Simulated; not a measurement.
A run for the program: R-r2SCAN/def2-TZVPPD on C3H9N (SMILES CN(C)C) with ghost functions, monomers drawn apart or pushed together. Files ending in .json are basis or fitting sets from the Basis Set Exchange.

Input:
```yaml
crystal:
  periodic: [false, false, false]
  atoms:
    - {symbol: C, position_ang: [-0.62832387, -0.48128555, 5.37667595]}
    - {symbol: N, position_ang: [0.46165938, -0.30479527, 4.40228000]}
    - {symbol: C, position_ang: [1.22593224, -1.55537758, 4.25878301]}
    - {symbol: C, position_ang: [1.35045549, 0.79136438, 4.82314982]}
    - {symbol: H, position_ang: [-0.22953077, -0.73998868, 6.36386266]}
    - {symbol: H, position_ang: [-1.29015359, -1.27517152, 5.03607662]}
    - {symbol: H, position_ang: [-1.19885220, 0.44255959, 5.44931528]}
    - {symbol: H, position_ang: [1.67984829, -1.84552795, 5.21287118]}
    - {symbol: H, position_ang: [2.00827266, -1.41550093, 3.51537146]}
    - {symbol: H, position_ang: [0.56011053, -2.34711467, 3.92099205]}
    - {symbol: H, position_ang: [1.80768626, 0.57045700, 5.79405284]}
    - {symbol: H, position_ang: [2.13277327, 0.92603593, 4.07876485]}
    - {symbol: H, position_ang: [0.77561243, 1.71245545, 4.89685305]}
basis:
  gaussian:
    orbitals: def2-TZVPPD.json
    ghost_atoms:
      - {symbol: Ga, position_ang: [-0.74918679, 0.40672621, 1.71060508]}
      - {symbol: H, position_ang: [-1.49296131, 1.74067304, 2.13116659]}
      - {symbol: H, position_ang: [0.59104748, 0.53920122, 0.87650540]}
      - {symbol: H, position_ang: [-1.62811274, -0.89356630, 1.49561764]}
hamiltonian:
  xc: {name: r2SCAN}
scf: {lower_state_search: off}
```

It printed:

```
WARN dft: RAYON_NUM_THREADS=6 ignored (pool sized by the plan → 6); use --threads N
Functional definition: r2SCAN
these checks for a lower state are left out or cut short: stability, starts, cluster_reference, orbital_swaps, neighbouring_geometries, increment
integrals: 0.56 GiB planned
1758 factors; their error is unknown
mean field: 3.69 GiB planned
mean field evaluation 1: about -4734.3527 eV, gradient 7.1e1 eV
mean field evaluation 2: about -4709.5125 eV, gradient 1.2e2 eV
mean field evaluation 4: about -4746.3170 eV, gradient 6.6e0 eV
mean field evaluation 8: about -4746.4102 eV, gradient 1.1e-1 eV
mean field evaluation 16: about -4746.3605 eV, gradient 1.1e-4 eV
mean field -4746.36052615 eV, -174.4255321374 hartree, gradient 6.6e-6 eV, S^2 0.000000; 0 other end points of the search recorded, 0 dependent functions left out
reference -4746.36054236 eV, -174.4255327330 hartree; 17, 17 occupied and 389, 389 virtual orbitals, 1758 factors
Total energy: -4746.36054236 eV, -174.4255327330 hartree
Checks for a lower state left out: stability, starts, cluster_reference, orbital_swaps, neighbouring_geometries, increment
```

Self-consistency was reached.

Cost: very roughly 15 core-seconds.
